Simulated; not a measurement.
Run this with the Python package of the program (0.2.0) and show what comes out.

`c2h4os.py`:
```python
'''Energy of C2H4OS against one bond angle.'''

import warnings

import dft as az
from ase import Atoms

warnings.simplefilter('ignore', az.DeckWarning)

atoms = Atoms(['C', 'S', 'C', 'O', 'H', 'H', 'H', 'H'], positions=[
    [-0.4581, 1.0133, -0.1504],
    [0.4759, 0.1964, 1.0824],
    [0.6333, -1.3492, 0.2664],
    [0.2612, -1.5843, -0.8231],
    [0.0418, 1.1187, -1.1246],
    [-0.7213, 2.0881, 0.1845],
    [-1.4293, 0.5434, -0.3217],
    [1.2888, -2.0836, 0.8308],
])

# relax first, so that the scan starts from a minimum
first = (
    az.Crystal.molecule_from_ase(atoms).calculation()
    .basis(gaussian='def2-SVP')
    .functional('cam_b3lyp')
    .relax(force_tolerance=0.02, max_steps=80)
)
atoms.positions = first.run().report['positions_ang']

rows = []
for angle in [85, 95, 105, 115, 125, 140, 160]:
    bent = atoms.copy()
    bent.set_angle(2, 1, 0, angle, indices=[0, 4, 5, 6])
    job = (
        az.Crystal.molecule_from_ase(bent).calculation()
        .basis(gaussian='def2-SVP')
        .functional('cam_b3lyp')
    )
    rows.append((angle, job.run().report['free_energy_ev']))
floor = min(e for _, e in rows)
for angle, e in rows:
    print(f'angle C2-S1-C0 = {angle:3d} deg   {1000 * (e - floor):9.1f} meV')
```

```console
$ python c2h4os.py
angle C2-S1-C0 =  85 deg       346.7 meV
angle C2-S1-C0 =  95 deg         0.0 meV
angle C2-S1-C0 = 105 deg        14.4 meV
angle C2-S1-C0 = 115 deg       221.1 meV
angle C2-S1-C0 = 125 deg       557.1 meV
angle C2-S1-C0 = 140 deg      1227.0 meV
angle C2-S1-C0 = 160 deg      2237.4 meV
```

The scan is rigid, and the energies are electronic, in a modest basis. The zero is the lowest point of the grid, which needn't be the minimum. Timing: 32 s on 1 thread of Arm Neoverse V2, with other jobs on the host, peak memory 0.24 GiB.
